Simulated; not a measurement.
N (P4₂/mnm, No. 136, 4 atoms in the cell; start mp-570747; another form than the element's usual one), treated with PBEsol (PAW).

Settings: plane-wave cutoff 500 eV, 10×10×8 k mesh (along the axes of the cell as run), Fermi–Dirac smearing 0.05 eV, scalar-relativistic PAW data made under PBE.

Cell (relaxed at this level):

```cif
data_N4
_chemical_formula_sum 'N4'
_space_group_name_H-M_alt 'P42/mnm'
_space_group_IT_number 136
_space_group_name_Hall '-P 4n 2n'
_cell_length_a 4.48032
_cell_length_b 4.48032
_cell_length_c 5.78397
_cell_angle_alpha 90.000
_cell_angle_beta 90.000
_cell_angle_gamma 90.000
loop_
_atom_site_label
_atom_site_type_symbol
_atom_site_symmetry_multiplicity
_atom_site_Wyckoff_symbol
_atom_site_fract_x
_atom_site_fract_y
_atom_site_fract_z
_atom_site_occupancy
N1 N 4 f 0.08679 0.08679 0.00000 1
```

Question: Give the computed band gap.

Answer: 
band gap: 7.42 eV (on the SCF k mesh)

Note: the relaxation could not lower the start's symmetry, so the cell can be a saddle point above a distorted one.

Computing time: very roughly 2.3 core-minutes.

A start named mp-… is a Materials Project structure, which need not be a measured phase.
